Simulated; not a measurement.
Spectroscopic constants of CH, multiplicity 4 (not the ground state: that is measured with 2S+1 = 2).

The constants come from a fifth-degree fit in 1/R (seven points, main isotopes). In def2 and cc sets the state is the lowest found near the PBE0 minimum, followed along R.

Run with an electronic-structure code (Gaussian basis) for Hartree–Fock, density functionals and correlated methods. Values without a source in brackets are computed.

```tsv
level	r_e (Å)	ω_e (cm⁻¹)	B_e (cm⁻¹)	ω_e x_e (cm⁻¹)	dipole (D)
PBE/def2-TZVPP	1.098	3037	15.0	70	0.70
PBE0/def2-TZVPP	1.089	3136	15.3	68	0.68
wB97X-V/def2-TZVPP	1.096	3079	15.1	69	0.76
CCSD/def2-TZVPP	1.088	3136	15.3	70	-
CCSD(T)/def2-TZVPP	1.090	3114	15.3	70	-
```

Frozen-core correlation.

The program is a quantum-chemistry and plane-wave code.
